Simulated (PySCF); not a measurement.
Donors bound to Ga(F)3. All species are isolated molecules in the gas phase. One relaxed conformer stands for each flexible species; it need not be the lowest. Strings in code marks are SMILES.

The four lowest singlet excitations (Tamm–Dancoff). Calculation: PBE-D3(BJ)/def2-TZVP // PBE-D3(BJ)/def2-SVP in PySCF. Excitations are Tamm–Dancoff values on a coarser integration grid. The basis has no diffuse functions, so Rydberg states are missing or too high.

| state | energy (eV) | wavelength (nm) | oscillator strength |
|---|---|---|---|
| S1 | 6.69 | 185 | 0.046 |
| S2 | 6.99 | 177 | 0.000 |
| S3 | 7.16 | 173 | 0.002 |
| S4 | 7.16 | 173 | 0.002 |

Problem. Name which member gives these states.
(A) `COC`
(B) [Ga(F)3(N(CH3)3)]
(C) [Ga(F)3(H2O)]
(D) `CN(C)C`

Solution. B, [Ga(F)3(N(CH3)3)]
